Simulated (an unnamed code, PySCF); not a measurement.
Noncovalent pair: HCl (SMILES Cl) (first 2 atoms) with H2S (SMILES S); geometry from B3LYP-D3(BJ)/def2-TZVP.
(charge 0, multiplicity 1):
| atom | x (Å) | y (Å) | z (Å) |
|---|---|---|---|
| Cl | -0.2347 | 0.3158 | -0.7019 |
| H | -0.5117 | 0.4862 | 0.5567 |
| S | -0.9040 | 0.6145 | 2.9085 |
| H | 0.3900 | 0.3799 | 3.1828 |
| H | -1.2186 | -0.6900 | 2.9716 |

Interaction energies are E(AB) − E(A) − E(B) at the monomers' geometry in the complex; basis-set methods are counterpoise corrected.

Codes used: unnamed code (Gaussian orbitals); PySCF for the dispersion terms. Values without a source in brackets are computed.

Question: One of these levels gives -185.5 meV for the interaction energy. Which?
A. BLYP/def2-TZVPPD
B. B3LYP-D3(BJ)/def2-TZVPPD
C. PBE-D3(BJ)/def2-TZVPPD
D. B97M-V/def2-TZVPPD

Answer: B, B3LYP-D3(BJ)/def2-TZVPPD. The others give -217.1 (PBE-D3(BJ)/def2-TZVPPD), -115.6 (BLYP/def2-TZVPPD), -165.9 (B97M-V/def2-TZVPPD)

The unnamed code is an electronic-structure program.
